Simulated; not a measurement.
Two structures of C3H9N, closed shell, reached by relaxing down either side of one saddle point (PBE0-D4/def2-TZVP). Energies are electronic, without zero-point energy. Basis: def2-TZVPP and def2-QZVPP; cores frozen in the correlated methods. Extrapolation: Hartree–Fock as exp(−7.88 √X), correlation as X^−2.97. First:

N1  (-1.465, 0.214, 0.246)
C2  (-0.141, 0.017, -0.332)
H3  (-0.165, 0.010, -1.435)
C4  (0.401, -1.323, 0.129)
C5  (0.759, 1.158, 0.106)
H6  (1.763, 1.044, -0.309)
H7  (0.366, 2.122, -0.231)
H8  (0.830, 1.184, 1.196)
H9  (-1.862, 1.092, -0.064)
H10  (-2.097, -0.520, -0.052)
H11  (0.466, -1.347, 1.220)
H12  (-0.250, -2.143, -0.189)
H13  (1.395, -1.507, -0.286)
(Å)

Second:

```json
{"atom": "N1", "x (Å)": "-2.2458", "y (Å)": "0.2768", "z (Å)": "0.6602"}
{"atom": "C2", "x (Å)": "0.8577", "y (Å)": "0.0184", "z (Å)": "-0.8015"}
{"atom": "H3", "x (Å)": "0.4453", "y (Å)": "0.1271", "z (Å)": "-1.8031"}
{"atom": "C4", "x (Å)": "0.7776", "y (Å)": "-1.3437", "z (Å)": "-0.2062"}
{"atom": "C5", "x (Å)": "1.3706", "y (Å)": "1.0877", "z (Å)": "-0.2060"}
{"atom": "H6", "x (Å)": "1.7953", "y (Å)": "1.0300", "z (Å)": "0.7921"}
{"atom": "H7", "x (Å)": "1.3933", "y (Å)": "2.0547", "z (Å)": "-0.6953"}
{"atom": "H8", "x (Å)": "-1.3449", "y (Å)": "0.6968", "z (Å)": "0.4564"}
{"atom": "H9", "x (Å)": "-2.9556", "y (Å)": "0.9076", "z (Å)": "0.3087"}
{"atom": "H10", "x (Å)": "-2.3430", "y (Å)": "0.2539", "z (Å)": "1.6679"}
{"atom": "H11", "x (Å)": "1.2391", "y (Å)": "-1.3754", "z (Å)": "0.7829"}
{"atom": "H12", "x (Å)": "-0.2674", "y (Å)": "-1.6549", "z (Å)": "-0.1118"}
{"atom": "H13", "x (Å)": "1.2776", "y (Å)": "-2.0790", "z (Å)": "-0.8440"}
```

Task: Which bonds change from the first to the second?

Result: C₃H₉N (CC(C)N) → C₃H₆ (C=CC) + NH₃; bonds formed: N1–H8; bonds broken: N1–C2, C5–H8.

Task: Give the saddle point's structure and its height above each. (An estimate is asked for; the value comes from the calculation.)

Result: The calculation gives: 3.176 eV above the first and 2.519 eV above the second (CCSD(T) at an estimated basis limit (MP2 extrapolated from triple and quadruple zeta, plus CCSD(T) − MP2 in triple zeta)).
N1  (-1.302, 0.414, 0.357)
C2  (0.028, 0.081, -0.437)
H3  (-0.274, 0.111, -1.492)
C4  (0.448, -1.317, -0.041)
C5  (0.900, 1.168, 0.064)
H6  (1.876, 0.829, 0.411)
H7  (0.994, 2.023, -0.605)
H8  (-0.645, 1.082, 0.967)
H9  (-1.948, 0.974, -0.195)
H10  (-1.804, -0.362, 0.793)
H11  (0.725, -1.338, 1.017)
H12  (-0.327, -2.068, -0.220)
H13  (1.329, -1.598, -0.619)
(Å)

The T1 diagnostic stays at or below 0.013.

For scale, one of the runs: CCSD(T)/def2-TZVPP, 250 basis functions, launched by `dft run in.yaml --threads 4 --pin off --events-out ev --progress --plain --max-ram 9574MiB`. Hardware: 4 CPU threads of an AMD EPYC 9R45, shared host. Wall time 32 s; peak host memory 5.6 GiB.
